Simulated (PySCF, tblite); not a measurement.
# CHN₂O+: diradical character, part 3 of 3

tblite 0.8.0 and PySCF 2.14.0. Atoms count from 0.

## Step 16: Diradical character: B3LYP/def2-TZVP, geometry of multiplicity 1

Job settings and geometry (Å):

```
{"job": {"kind": "bs", "xc": "B3LYP", "basis": "def2-TZVP", "rks": true, "grid": 1}, "charge": 1, "high_spin_multiplicity": 3}
N     -1.162202     0.288363    -0.245245
N     -0.152001    -0.271469     0.173344
C      1.096653     0.106421    -0.038077
O      2.221011     0.135472    -0.018896
H     -1.986216    -0.253085     0.094503
```

Method: B3LYP/def2-TZVP high-spin, broken-symmetry and restricted single points, gas phase.

The program printed:

```text
high-spin state, multiplicity 3
final grid: 23072 points
cycle   1  E = -223.0475191171  dE = -3.177e-02  |g| = 1.522e-01  |ddm| = 3.071e-01
cycle   2  E = -223.0244481645  dE =  2.307e-02  |g| = 2.906e-01  |ddm| = 2.082e-01
cycle   3  E = -223.0563738761  dE = -3.193e-02  |g| = 4.155e-02  |ddm| = 1.403e-01
cycle   4  E = -223.0569037490  dE = -5.299e-04  |g| = 1.958e-02  |ddm| = 2.925e-02
cycle   5  E = -223.0570457917  dE = -1.420e-04  |g| = 7.522e-03  |ddm| = 1.153e-02
cycle   6  E = -223.0570728875  dE = -2.710e-05  |g| = 5.178e-03  |ddm| = 7.641e-03
cycle   7  E = -223.0570857071  dE = -1.282e-05  |g| = 1.138e-03  |ddm| = 3.837e-03
cycle   8  E = -223.0570867932  dE = -1.086e-06  |g| = 3.580e-04  |ddm| = 1.300e-03
cycle   9  E = -223.0570869700  dE = -1.768e-07  |g| = 1.432e-04  |ddm| = 5.661e-04
cycle  10  E = -223.0570869972  dE = -2.716e-08  |g| = 4.576e-05  |ddm| = 2.137e-04
cycle  11  E = -223.0570870009  dE = -3.704e-09  |g| = 3.333e-05  |ddm| = 8.850e-05
converged SCF energy = -223.0570870009

broken-symmetry state, M_S = 0, start: spins of the second site flipped
final grid: 23072 points
cycle   1  E = -223.0439802766  dE = -4.038e-03  |g| = 2.629e-02  |ddm| = 8.886e-02
cycle   2  E = -223.0435155191  dE =  4.648e-04  |g| = 5.105e-02  |ddm| = 5.167e-02
cycle   3  E = -223.0448322622  dE = -1.317e-03  |g| = 1.103e-02  |ddm| = 3.941e-02
cycle   4  E = -223.0463572097  dE = -1.525e-03  |g| = 1.859e-02  |ddm| = 8.822e-02
cycle   5  E = -223.0449818137  dE =  1.375e-03  |g| = 1.432e-02  |ddm| = 7.544e-02
cycle   6  E = -223.0443835033  dE =  5.983e-04  |g| = 4.420e-03  |ddm| = 8.394e-02
cycle   7  E = -223.0443756207  dE =  7.883e-06  |g| = 2.198e-03  |ddm| = 1.605e-02
cycle   8  E = -223.0443788351  dE = -3.214e-06  |g| = 1.434e-03  |ddm| = 2.985e-03
cycle   9  E = -223.0443800931  dE = -1.258e-06  |g| = 1.173e-03  |ddm| = 3.451e-03
cycle  10  E = -223.0443805436  dE = -4.505e-07  |g| = 3.800e-04  |ddm| = 2.699e-03
cycle  11  E = -223.0443806651  dE = -1.215e-07  |g| = 8.261e-05  |ddm| = 6.227e-04
cycle  12  E = -223.0443806797  dE = -1.462e-08  |g| = 4.333e-05  |ddm| = 1.755e-04
cycle  13  E = -223.0443806830  dE = -3.253e-09  |g| = 1.922e-05  |ddm| = 1.098e-04
converged SCF energy = -223.0443806830

<S^2> high spin = 2.0088, broken symmetry = 1.0084
E(HS) - E(BS) = -2788.71 cm-1
J_noodleman = 2788.71 cm-1
J_unprojected = 1394.36 cm-1
J_yamaguchi = 2787.49 cm-1

restricted closed-shell singlet
final grid: 23072 points
cycle   1  E = -223.0832531866  dE =  5.495e-03  |g| = 2.742e-01  |ddm| = 3.024e-01
cycle   2  E = -223.0156289668  dE =  6.762e-02  |g| = 6.596e-01  |ddm| = 4.160e-01
cycle   3  E = -223.0968825601  dE = -8.125e-02  |g| = 7.947e-02  |ddm| = 2.890e-01
cycle   4  E = -223.0980301034  dE = -1.148e-03  |g| = 1.553e-02  |ddm| = 4.023e-02
cycle   5  E = -223.0980500157  dE = -1.991e-05  |g| = 9.857e-03  |ddm| = 1.249e-02
cycle   6  E = -223.0980733034  dE = -2.329e-05  |g| = 1.480e-03  |ddm| = 6.711e-03
cycle   7  E = -223.0980737638  dE = -4.604e-07  |g| = 3.250e-04  |ddm| = 1.067e-03
cycle   8  E = -223.0980737871  dE = -2.328e-08  |g| = 8.390e-05  |ddm| = 2.445e-04
cycle   9  E = -223.0980737887  dE = -1.635e-09  |g| = 8.314e-06  |ddm| = 6.957e-05
converged SCF energy = -223.0980737887
```

It took 5.4 s on 1 thread of Intel Xeon 6975P-C, shared host; peak memory 0.41 GiB.

J and the spin gap of this run are not to be taken as properties: a closed-shell solution lies below the broken-symmetry one.

From this job:

| quantity | value |
| --- | --- |
| closed shell less high spin | -25.7 kcal/mol |

## Step 17: Diradical character: r2SCAN/def2-TZVP, geometry of multiplicity 1

Job settings and geometry (Å):

```
{"job": {"kind": "bs", "xc": "r2SCAN", "basis": "def2-TZVP", "rks": true, "grid": 2}, "charge": 1, "high_spin_multiplicity": 3}
N     -1.162202     0.288363    -0.245245
N     -0.152001    -0.271469     0.173344
C      1.096653     0.106421    -0.038077
O      2.221011     0.135472    -0.018896
H     -1.986216    -0.253085     0.094503
```

With the program's defaults for keys left out, this is: r2SCAN/def2-TZVP high-spin, broken-symmetry and restricted single points, gas phase.

The program printed:

```text
high-spin state, multiplicity 3
final grid: 49776 points
cycle   1  E = -222.9351416400  dE = -2.113e-02  |g| = 1.903e-01  |ddm| = 3.198e-01
cycle   2  E = -222.8726880370  dE =  6.245e-02  |g| = 4.427e-01  |ddm| = 3.002e-01
cycle   3  E = -222.9488199406  dE = -7.613e-02  |g| = 5.305e-02  |ddm| = 2.130e-01
cycle   4  E = -222.9495700201  dE = -7.501e-04  |g| = 3.333e-02  |ddm| = 5.114e-02
cycle   5  E = -222.9500608552  dE = -4.908e-04  |g| = 9.525e-03  |ddm| = 2.157e-02
cycle   6  E = -222.9500724130  dE = -1.156e-05  |g| = 9.659e-03  |ddm| = 9.753e-03
cycle   7  E = -222.9501160631  dE = -4.365e-05  |g| = 1.469e-03  |ddm| = 6.266e-03
cycle   8  E = -222.9501178205  dE = -1.757e-06  |g| = 5.718e-04  |ddm| = 1.802e-03
cycle   9  E = -222.9501181378  dE = -3.172e-07  |g| = 2.126e-04  |ddm| = 7.395e-04
cycle  10  E = -222.9501181793  dE = -4.158e-08  |g| = 6.858e-05  |ddm| = 2.608e-04
cycle  11  E = -222.9501181861  dE = -6.722e-09  |g| = 3.731e-05  |ddm| = 1.253e-04
converged SCF energy = -222.9501181861

broken-symmetry state, M_S = 0, start: spins of the second site flipped
final grid: 49776 points
cycle   1  E = -222.9754903140  dE = -4.465e-02  |g| = 1.313e-01  |ddm| = 9.099e-01
cycle   2  E = -222.9638433193  dE =  1.165e-02  |g| = 2.037e-01  |ddm| = 2.410e-01
cycle   3  E = -222.9798803235  dE = -1.604e-02  |g| = 1.020e-01  |ddm| = 1.840e-01
cycle   4  E = -222.9840144308  dE = -4.134e-03  |g| = 3.466e-02  |ddm| = 5.550e-02
cycle   5  E = -222.9843932013  dE = -3.788e-04  |g| = 2.325e-02  |ddm| = 2.716e-02
cycle   6  E = -222.9846278230  dE = -2.346e-04  |g| = 5.756e-03  |ddm| = 1.309e-02
cycle   7  E = -222.9846579552  dE = -3.013e-05  |g| = 4.483e-03  |ddm| = 7.227e-03
cycle   8  E = -222.9846820585  dE = -2.410e-05  |g| = 2.534e-03  |ddm| = 6.206e-03
cycle   9  E = -222.9846982811  dE = -1.622e-05  |g| = 7.453e-04  |ddm| = 7.451e-03
cycle  10  E = -222.9847000192  dE = -1.738e-06  |g| = 2.912e-04  |ddm| = 2.603e-03
cycle  11  E = -222.9847001851  dE = -1.659e-07  |g| = 1.659e-04  |ddm| = 7.298e-04
cycle  12  E = -222.9847002278  dE = -4.272e-08  |g| = 1.130e-04  |ddm| = 4.230e-04
cycle  13  E = -222.9847002422  dE = -1.444e-08  |g| = 5.538e-05  |ddm| = 2.131e-04
cycle  14  E = -222.9847002508  dE = -8.521e-09  |g| = 4.118e-05  |ddm| = 1.967e-04
converged SCF energy = -222.9847002508

<S^2> high spin = 2.0093, broken symmetry = 0.0000
E(HS) - E(BS) = 7589.89 cm-1
J_noodleman = -7589.89 cm-1
J_unprojected = -3794.94 cm-1
J_yamaguchi = -3777.41 cm-1

restricted closed-shell singlet
final grid: 49776 points
cycle   1  E = -222.9584026813  dE =  1.612e-02  |g| = 3.506e-01  |ddm| = 3.923e-01
cycle   2  E = -222.7883542424  dE =  1.700e-01  |g| = 9.929e-01  |ddm| = 6.556e-01
cycle   3  E = -222.9804643789  dE = -1.921e-01  |g| = 1.460e-01  |ddm| = 4.562e-01
cycle   4  E = -222.9844360834  dE = -3.972e-03  |g| = 3.590e-02  |ddm| = 7.907e-02
cycle   5  E = -222.9844857639  dE = -4.968e-05  |g| = 2.814e-02  |ddm| = 3.667e-02
cycle   6  E = -222.9846987417  dE = -2.130e-04  |g| = 2.695e-03  |ddm| = 2.091e-02
cycle   7  E = -222.9847002561  dE = -1.514e-06  |g| = 5.059e-04  |ddm| = 1.818e-03
cycle   8  E = -222.9847003158  dE = -5.967e-08  |g| = 5.946e-05  |ddm| = 4.287e-04
cycle   9  E = -222.9847003166  dE = -7.722e-10  |g| = 1.451e-05  |ddm| = 6.577e-05
converged SCF energy = -222.9847003166
```

Run time: 21 s. Hardware: 1 thread of Intel Xeon 6975P-C, shared host; peak memory 0.41 GiB.

The broken-symmetry state collapsed to a closed shell, so its J has no meaning.

In short:

| quantity | value |
| --- | --- |
| closed shell less high spin | -21.7 kcal/mol |

## Step 18: Diradical character: CASSCF and SC-NEVPT2/aug-cc-pVDZ (2,2), geometry of multiplicity 1

Job settings and geometry (Å):

```
{"job": {"kind": "cas", "basis": "aug-cc-pVDZ", "active": "natural", "max": 6, "thr": 0.05, "orbitals": "high", "x2c": false}, "charge": 1, "high_spin_multiplicity": 3}
N     -1.162202     0.288363    -0.245245
N     -0.152001    -0.271469     0.173344
C      1.096653     0.106421    -0.038077
O      2.221011     0.135472    -0.018896
H     -1.986216    -0.253085     0.094503
```

Level: CASSCF and SC-NEVPT2/aug-cc-pVDZ spin states, gas phase.

The program printed:

```text
start orbitals: natural orbitals of the high-spin HF determinant (converged)
active space: 2 electrons in 2 orbitals, 13 closed; orbitals optimised for multiplicities 3
macro   0  E = -221.7996735853  dE =  0.000e+00  |g| = 4.580e-02
macro   1  E = -221.8002964578  dE = -6.229e-04  |g| = 2.199e-02
macro   2  E = -221.8004797989  dE = -1.833e-04  |g| = 1.236e-02
macro   3  E = -221.8005305425  dE = -5.074e-05  |g| = 1.040e-02
macro   4  E = -221.8005688414  dE = -3.830e-05  |g| = 5.396e-03
macro   5  E = -221.8005805671  dE = -1.173e-05  |g| = 3.608e-03
macro   6  E = -221.8005860323  dE = -5.465e-06  |g| = 2.609e-03
macro   7  E = -221.8005887630  dE = -2.731e-06  |g| = 1.908e-03
macro   8  E = -221.8005898319  dE = -1.069e-06  |g| = 1.227e-03
macro   9  E = -221.8005901344  dE = -3.026e-07  |g| = 6.466e-04
macro  10  E = -221.8005902114  dE = -7.694e-08  |g| = 2.481e-04
CASSCF converged, mean energy = -221.8005902114
2S+1 = 3  root 0  E(CAS) = -221.80059021  E(NEVPT2) = -222.41786419  occupations 1.000 1.000
2S+1 = 1  root 0  E(CAS) = -221.82997728  E(NEVPT2) = -222.45813608  occupations 1.961 0.039
2S+1 = 1  root 1  E(CAS) = -221.73611121  E(NEVPT2) = -222.37170091  occupations 1.000 1.000
2S+1 = 1  root 2  E(CAS) = -221.59738462  E(NEVPT2) = -222.25166583  occupations 1.961 0.039
D(spin-spin) = 0.9605 cm-1, E/D = 0.064
D(spin-orbit) = -0.1123 cm-1, D(total) = 0.8489 cm-1, E/D = 0.072
```

It took 2.9 s on 1 thread of Intel Xeon 6975P-C, shared host; peak memory 0.41 GiB.

J and the spin gap of this run are not to be taken as properties: the orbitals were optimised for multiplicity 3 alone, so the other state lies too high.

## Step 19: Diradical character: CASSCF and SC-NEVPT2/pcseg-1 (2,2), geometry of multiplicity 1

Job settings and geometry (Å):

```
{"job": {"kind": "cas", "basis": "pcseg-1", "active": "magnetic", "x2c": false, "orbitals": "high"}, "charge": 1, "high_spin_multiplicity": 3}
N     -1.162202     0.288363    -0.245245
N     -0.152001    -0.271469     0.173344
C      1.096653     0.106421    -0.038077
O      2.221011     0.135472    -0.018896
H     -1.986216    -0.253085     0.094503
```

With the program's defaults for keys left out, this is: CASSCF and SC-NEVPT2/pcseg-1 spin states, gas phase.

The program printed:

```text
start orbitals: natural orbitals of the high-spin HF determinant (converged)
active space: 2 electrons in 2 orbitals, 13 closed; orbitals optimised for multiplicities 3
macro   0  E = -221.6982118230  dE =  0.000e+00  |g| = 4.325e-02
macro   1  E = -221.6987694413  dE = -5.576e-04  |g| = 2.138e-02
macro   2  E = -221.6989136085  dE = -1.442e-04  |g| = 1.134e-02
macro   3  E = -221.6989520688  dE = -3.846e-05  |g| = 8.993e-03
macro   4  E = -221.6989822717  dE = -3.020e-05  |g| = 5.233e-03
macro   5  E = -221.6989934913  dE = -1.122e-05  |g| = 3.406e-03
macro   6  E = -221.6989983815  dE = -4.890e-06  |g| = 2.594e-03
macro   7  E = -221.6990010318  dE = -2.650e-06  |g| = 1.683e-03
macro   8  E = -221.6990018851  dE = -8.533e-07  |g| = 1.016e-03
macro   9  E = -221.6990020927  dE = -2.076e-07  |g| = 6.385e-04
macro  10  E = -221.6990021449  dE = -5.219e-08  |g| = 2.684e-04
CASSCF converged, mean energy = -221.6990021449
2S+1 = 3  root 0  E(CAS) = -221.69900214  E(NEVPT2) = -222.30153499  occupations 1.000 1.000
2S+1 = 1  root 0  E(CAS) = -221.72979482  E(NEVPT2) = -222.34279525  occupations 1.962 0.038
2S+1 = 1  root 1  E(CAS) = -221.63551722  E(NEVPT2) = -222.25517480  occupations 1.000 1.000
2S+1 = 1  root 2  E(CAS) = -221.49850585  E(NEVPT2) = -222.13508780  occupations 1.962 0.038
D(spin-spin) = 0.9774 cm-1, E/D = 0.064
D(spin-orbit) = -0.1219 cm-1, D(total) = 0.8562 cm-1, E/D = 0.073
```

Run time: 0.7 s. Hardware: 1 thread of Intel Xeon 6975P-C, shared host; peak memory 0.41 GiB.

J and the spin gap of this run are not to be taken as properties: the orbitals were optimised for multiplicity 3 alone, so the other state lies too high.

## Step 20: Diradical character: wB79X/def2-TZVP, geometry of multiplicity 1

Job settings and geometry (Å):

```
{"job": {"kind": "bs", "xc": "wB79X", "basis": "def2-TZVP", "rks": true, "grid": 2}, "charge": 1, "high_spin_multiplicity": 3}
N     -1.162202     0.288363    -0.245245
N     -0.152001    -0.271469     0.173344
C      1.096653     0.106421    -0.038077
O      2.221011     0.135472    -0.018896
H     -1.986216    -0.253085     0.094503
```

Method: wB79X/def2-TZVP high-spin, broken-symmetry and restricted single points, gas phase.

The program printed:

```text
KeyError: "LibXCFunctional: name 'WB79X' not found."
```

Hardware: 1 thread of Intel Xeon 6975P-C, shared host.

Diagnosis: No functional is called wB79X: the name is misspelt. The remedy is to type the name correctly.

## Step 21: The levels compared

J for H = −2J S1·S2; the gap is low spin less high spin (projected; unprojected where the broken-symmetry state collapsed; or NEVPT2):

| step | level | geometry | J (cm⁻¹) | gap (kcal/mol) | time |
| --- | --- | --- | --- | --- | --- |
| 5 | CASSCF and SC-NEVPT2/def2-TZVP (2,2) | geometry of multiplicity 3 | – | -1.7 | 2.7 s |
| 6 | CASSCF and SC-NEVPT2/def2-TZVP (6,6) | geometry of multiplicity 3 | – | -2.6 | 2.6 s |
| 7 | HF/def2-TZVP | geometry of multiplicity 3 | 2004 | 11.9 | 2 s |
| 8 | B3LYP/def2-TZVP | geometry of multiplicity 3 | -372 | -2.1 | 5.3 s |
| 9 | r2SCAN/def2-TZVP | geometry of multiplicity 3 | 79 | 0.5 | 18 s |
| 13 | CASSCF and SC-NEVPT2/def2-TZVP (2,2) | geometry of multiplicity 1 | – | -30.4 | 3 s |
| 14 | CASSCF and SC-NEVPT2/def2-TZVP (6,6) | geometry of multiplicity 1 | – | -31.4 | 4 s |
| 17 | r2SCAN/def2-TZVP | geometry of multiplicity 1 | – | -21.7 | 21 s |

CASSCF times leave out a start SCF that an earlier step had already made.

## Step 22: Outcome

This closing draws on all 3 parts.

```
                                                                                              quantity                               value
low less high spin (NEVPT2) (step 5, CASSCF and SC-NEVPT2/def2-TZVP (2,2), geometry of multiplicity 3)                       -1.7 kcal/mol
         diradical index y0 (step 5, CASSCF and SC-NEVPT2/def2-TZVP (2,2), geometry of multiplicity 3)                                0.07
               zero-field D (step 5, CASSCF and SC-NEVPT2/def2-TZVP (2,2), geometry of multiplicity 3)                         -2.032 cm⁻¹
                 relaxed multiplicity 1 less 3 (PBE0-D3(BJ)/def2-SVP, unprojected, ⟨S²⟩ 0.00 and 2.02)                       -9.4 kcal/mol
                                                                                                  runs  2 failed, 0 ended on unsound input
```

What this shows: The second-order spin-orbit part of D is doubtful here. Step 10 is set aside for J and the spin gap: the orbitals were optimised for multiplicity 3 alone, so the other state lies too high. Step 15 is set aside for J and the spin gap: the broken-symmetry state has ⟨S²⟩ 0.10 where antiparallel sites give about 1.0, so the electrons meant to stay apart are largely paired. Step 16 is set aside for J and the spin gap: a closed-shell solution lies below the broken-symmetry one. At the multireference level the electrons (geometry of multiplicity 3) pair up, so the J of the broken-symmetry determinants there is a formal number. In steps 5, 6, 13, 14 y0 is under 0.15: in the low-spin state the magnetic electrons pair up in one orbital, so J is a formal number and only the gap is given.
